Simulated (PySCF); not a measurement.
Level of theory: PySCF, delta-SCF UKS SCAN, pcX-2 on the ionised atom, pcseg-1 elsewhere, spin-free X2C. Geometries: GFN2-xTB; isolated species, one conformer each. Values against the vacuum level.

(1) Order these sites by rising C 1s binding energy.
A. C3 in `[CH3:1][O:2][C:3](=[O:4])[O-:5]`
B. C3 in `[H]/[N:2]=[CH:3]\[C:4]#[N:5]`
C. C4 in `[CH:1]#[C:2][CH2:3][CH2:4][CH3:5]`
D. C4 in `[H]/[N:2]=[CH:3]/[C:4]#[N:5]`
E. C2 in `[CH2:1]=[CH:2][C:3](=[CH2:4])[CH3:5]`

Results:

(1) A (288.87 eV), E (290.46 eV), C (290.71 eV), D (292.88 eV), B (294.04 eV).

The highest is bonded to N (double bond), C and H, the lowest to 3 O in a species of charge -1; the range is 5.17 eV.

2 of these hole states are spin-contaminated (⟨S²⟩ up to 0.90, against 0.75; counted from 0.85) and less certain. The basis sets have no added diffuse functions, a weakness for anions.

Timing: 5 timed runs behind this (inputs of 6 to 13 atoms) needed 6.2 to 44 s of wall time each (median 10 s), on one thread (processor not recorded).
